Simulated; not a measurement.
The same path of F2H2Si (5 atoms, charge 0, multiplicity 1) was run twice with different band settings. Lost on the way: Si1–H2, Si1–F3. Made: H2–F3.

Level of theory: RKS PBE0-D4/def2-SVP.

Relaxed end points:

```xyz
5
Properties=species:S:1:pos:R:3
Si 0.210 0.022 0.201
H 0.186 -0.043 1.681
F 1.746 0.002 -0.288
H -0.454 1.213 -0.375
F -0.505 -1.299 -0.382
```

```xyz
5
Properties=species:S:1:pos:R:3
Si -0.787 0.205 0.179
H 1.486 -0.314 1.518
F 1.422 0.125 0.702
H -0.326 1.117 -0.971
F -0.612 -1.239 -0.592
```

Common settings: movable images 9; climbing image yes; spring 5.0 eV/Å²; optimiser quadratic models (default); start path through a guess of the saddle point; iteration limit 60; end points relaxed.

| run | force threshold |
| --- | --- |
| 1 | 0.05 eV/Å |
| 2 | 0.2 eV/Å |

(1) What does each run give, and how far can it be trusted?

Answers

(1) Run 1: converged after 9 iterations, highest image 3.682 eV above the first end. A vibrational analysis at the climbing image gives one clearly imaginary mode, 1209i cm⁻¹: a first-order saddle point.
Run 2: converged after 8 iterations, highest image 3.682 eV above the first end. The threshold of 0.2 eV/Å is loose, so the images may lie well off the minimum-energy path. Another band between the same ends (9 images) ends at a top of the same energy, where a vibrational analysis finds 1 clearly imaginary mode.
The orbitals stay closed-shell, which can raise the energy where a bond breaks towards radicals; this wasn't checked here.

Wall times: PBE0-D4/def2-SVP relaxation (2 runs, 5 atoms), 5.9 to 12 s each; PBE0-D4/def2-SVP vibrational analysis, 21 s; PBE0-D4/def2-SVP path search (2 runs, 5 atoms), 79 to 87 s each. They ran on one thread of Arm Neoverse V2. The times give a sense of scale, and aren't a controlled comparison. The hosts were shared with other jobs. The program was a development build.
